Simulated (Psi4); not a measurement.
**C3H3NO (oxazole): MP3/def2-SVP**

Aim: the energy change on altering one bond length of C3H3NO (oxazole) at MP3/def2-SVP, from 2 runs. 

The results are computed with Psi4 1.11.

3 further runs of the same task are left out: 3 set aside as unsound or not needed.

### 1 The structure to begin with

The species is C3H3NO (8 atoms), meant as a singlet with charge 0. As SMILES, `c1cocn1`. Geometry: relaxed at PBE0-D4/def2-TZVP.

Bond lengths: C1–C2 1.348 Å, C2–O3 1.358 Å, O3–C4 1.344 Å, C1–N5 1.382 Å, C4–N5 1.285 Å, C1–H6 1.078 Å, C2–H7 1.076 Å, C4–H8 1.079 Å. Some angles: C1–C2–O3 107.9°, C2–C1–N5 109.0°, C2–O3–C4 104.3°, O3–C4–N5 114.7°, C1–N5–C4 104.2°, C1–C2–H7 135.2°, O3–C2–H7 117.0°, C2–C1–H6 129.0°, N5–C1–H6 122.1°, O3–C4–H8 116.9°.

### 2 A single-point energy at MP3/def2-SVP

File input.json:

```json
{
  "schema_name": "qcschema_input",
  "schema_version": 1,
  "molecule": {
    "schema_name": "qcschema_molecule",
    "schema_version": 2,
    "symbols": ["C", "C", "O", "C", "N", "H", "H", "H"],
    "geometry": [-0.11697405, 1.75668941, 0.74757565, 1.89615119, 0.37095324, 0.02664514, 1.02725512, -1.87271859, -0.86851813, -1.49704104, -1.70925728, -0.6334362, -2.29431649, 0.38342543, 0.30764741, -0.16308336, 3.62997491, 1.54617392, 3.91003232, 0.65233346, 0.013795, -2.58741301, -3.31949291, -1.24551849],
    "molecular_charge": 0,
    "molecular_multiplicity": 1,
    "fix_symmetry": "c1"
  },
  "driver": "energy",
  "model": {
    "method": "mp3",
    "basis": "def2-SVP"
  },
  "keywords": {
    "puream": true,
    "e_convergence": 1e-09,
    "d_convergence": 1e-08,
    "scf_type": "pk",
    "num_frozen_docc": 5,
    "mp_type": "conv"
  }
}
```

Command:

```bash
psi4 --qcschema input.json -n 1 --memory 1600MB
```

stdout:

```text
[...]
  Running in c1 symmetry.
[...]
  Nuclear repulsion =  164.211462584441165
[...]
  Multiplicity = 1
[...]
  Nalpha       = 18
  Nbeta        = 18
[...]
    Number of basis functions: 85
[...]
   @RHF iter   1:  -244.36532632388395   -2.46608e-01   4.34344e-03 DIIS/ADIIS
[...]
   @RHF iter  13:  -244.44488246172932   -1.12266e-11   7.98267e-09 DIIS
[...]
    Orbital Energies [Eh]
    ---------------------
    Doubly Occupied:
       1A    -20.639711     2A    -15.566556     3A    -11.339593
       4A    -11.302184     5A    -11.267878     6A     -1.488408
       7A     -1.230658     8A     -1.033171     9A     -0.847314
      10A     -0.816743    11A     -0.759532    12A     -0.669565
      13A     -0.634759    14A     -0.601524    15A     -0.586450
      16A     -0.464992    17A     -0.460223    18A     -0.353335
[...]
  @RHF Final Energy:  -244.44488246172932
   => Energetics <=
    Nuclear Repulsion Energy =            164.2114625844411648
    One-Electron Energy =                -657.1874970271410348
    Two-Electron Energy =                 248.5311519809705487
    Total Energy =                       -244.4448824617293212
[...]
 Multipole Moments:
 ------------------------------------------------------------------------------------
     Multipole            Electronic (a.u.)      Nuclear  (a.u.)        Total (a.u.)
 ------------------------------------------------------------------------------------
 L = 1.  Multiply by 2.5417464519 to convert [e a0] to [Debye]
 Dipole X            :         -0.2314285            0.8217875            0.5903591
 Dipole Y            :         -0.9448287            0.8734873           -0.0713414
 Dipole Z            :         -0.3859816            0.3168134           -0.0691682
 Magnitude           :                                                    0.5986632
[...]
	SCS-MP2 Total Energy (a.u.)        :  -245.15057153965921
	SOS-MP2 Total Energy (a.u.)        :  -245.13910402417665
[...]
	SOS-PI-MP2 Total Energy (a.u.)     :  -245.19250568282646
[...]
	MP2 Total Energy (a.u.)            :  -245.17350657062437
[...]
	SCS-MP3 Total Energy (a.u.)        :  -245.15399782399845
[...]
	MP3 Total Energy (a.u.)            :  -245.18721170798128
[...]
```

The result, in JSON:

```text
{
 "driver": "energy",
 "model": {
  "method": "mp3",
  "basis": "def2-SVP"
 },
 "success": true,
 "return_result": -245.18721170798128,
 "properties": {
  "calcinfo_nbasis": 85,
  "calcinfo_nmo": 85,
  "calcinfo_nalpha": 18,
  "calcinfo_nbeta": 18,
  "calcinfo_natom": 8,
  "nuclear_repulsion_energy": 164.21146258444116,
  "return_energy": -245.18721170798128,
  "scf_one_electron_energy": -657.187497027141,
  "scf_two_electron_energy": 248.53115198097055,
  "scf_dipole_moment": [0.5903590530652773, -0.07134136185718298, -0.06916822765533615],
  "scf_total_energy": -244.44488246172932,
  "scf_iterations": 13,
  "mp2_same_spin_correlation_energy": -0.1946075223971069,
  "mp2_opposite_spin_correlation_energy": -0.534016586497951,
  "mp2_singles_energy": 0.0,
  "mp2_doubles_energy": -0.7286241088950579,
  "mp2_correlation_energy": -0.7286241088950476,
  "mp2_total_energy": -245.17350657062437
 }
}
```

Wall time 4.8 s (1 thread of Intel Xeon 6975P-C (Granite Rapids), shared host); peak memory 0.51 GiB.

### 3 The distorted shape, same level

File calc.in:

```
memory 1.6 GB

molecule geom {
  0 1
  C     -0.042380     0.136573     0.057526
  C      1.022920    -0.596727    -0.323974
  O      0.563120    -1.784027    -0.797674
  C     -0.772680    -1.697527    -0.673274
  N     -1.194580    -0.590127    -0.175274
  H     -0.086300     1.920900     0.818200
  H      2.088620    -0.447827    -0.330774
  H     -1.349680    -2.549627    -0.997174
  symmetry c1
}

set globals {
  puream          true
  e_convergence   1e-09
  d_convergence   1e-08
  scf_type        pk
  num_frozen_docc 5
  mp_type         conv
}

e_tot, wfn = energy('mp3/def2-SVP', return_wfn=True)
```

Command:

```bash
psi4 -i calc.in -o calc.out -n 1
```

calc.out:

```text
[...]
  Running in c1 symmetry.
[...]
  Nuclear repulsion =  161.529978066420568
[...]
  Multiplicity = 1
[...]
  Nalpha       = 18
  Nbeta        = 18
[...]
    Number of basis functions: 85
[...]
   @RHF iter   1:  -244.19142266703048   -3.88594e-01   4.40698e-03 DIIS/ADIIS
[...]
   @RHF iter  14:  -244.28386865729777   -4.12115e-12   6.80380e-09 DIIS
[...]
    Orbital Energies [Eh]
    ---------------------
    Doubly Occupied:
       1A    -20.649970     2A    -15.581437     3A    -11.351262
       4A    -11.328137     5A    -11.314531     6A     -1.499100
       7A     -1.241986     8A     -1.037115     9A     -0.842721
      10A     -0.821595    11A     -0.743139    12A     -0.679625
      13A     -0.638602    14A     -0.600238    15A     -0.488766
      16A     -0.471309    17A     -0.422294    18A     -0.362969
[...]
  @RHF Final Energy:  -244.28386865729777
   => Energetics <=
    Nuclear Repulsion Energy =            161.5299780664205684
    One-Electron Energy =                -651.4781025634807747
    Two-Electron Energy =                 245.6642558397624612
    Total Energy =                       -244.2838686572977736
[...]
 Multipole Moments:
 ------------------------------------------------------------------------------------
     Multipole            Electronic (a.u.)      Nuclear  (a.u.)        Total (a.u.)
 ------------------------------------------------------------------------------------
 L = 1.  Multiply by 2.5417464519 to convert [e a0] to [Debye]
 Dipole X            :         -0.2432951            0.8042903            0.5609952
 Dipole Y            :         -1.8502819            1.5843377           -0.2659442
 Dipole Z            :         -0.7697287            0.6198548           -0.1498739
 Magnitude           :                                                    0.6386738
[...]
	SCS-MP2 Total Energy (a.u.)        :  -245.01123013469336
	SOS-MP2 Total Energy (a.u.)        :  -245.00058154298154
[...]
	SOS-PI-MP2 Total Energy (a.u.)     :  -245.05571330341874
[...]
	MP2 Total Energy (a.u.)            :  -245.03252731811699
[...]
	SCS-MP3 Total Energy (a.u.)        :  -245.01455823172523
[...]
	MP3 Total Energy (a.u.)            :  -245.04583970624441
[...]
```

Run time: 4.8 s. Hardware: 1 thread of Intel Xeon 6975P-C (Granite Rapids), shared host; peak memory 0.51 GiB.

### 4 What came out

At MP3/def2-SVP, 5 core orbitals frozen:

```
                                                         quantity          value
                                        first shape: total energy  -245.18721 Eh
                 first shape: HOMO energy (Hartree–Fock orbitals)       -9.61 eV
                 first shape: LUMO energy (Hartree–Fock orbitals)        4.02 eV
               first shape: HOMO–LUMO gap (Hartree–Fock orbitals)       13.63 eV
         first shape: correlation energy (5 core orbitals frozen)     -742.3 mEh
                                    distorted shape: total energy  -245.04584 Eh
             distorted shape: HOMO energy (Hartree–Fock orbitals)       -9.88 eV
             distorted shape: LUMO energy (Hartree–Fock orbitals)        1.46 eV
           distorted shape: HOMO–LUMO gap (Hartree–Fock orbitals)       11.34 eV
     distorted shape: correlation energy (5 core orbitals frozen)     -762.0 mEh
energy change with the C1–H6 bond stretched from 1.078 to 1.940 Å       3.847 eV
```

**Reading.** With the C1–H6 bond stretched from 1.078 to 1.940 Å the energy rises by 3.85 eV (89 kcal/mol). The first shape isn't relaxed at this level, so the change isn't measured from a minimum. A restricted reference can't describe the breaking bond well at this length.
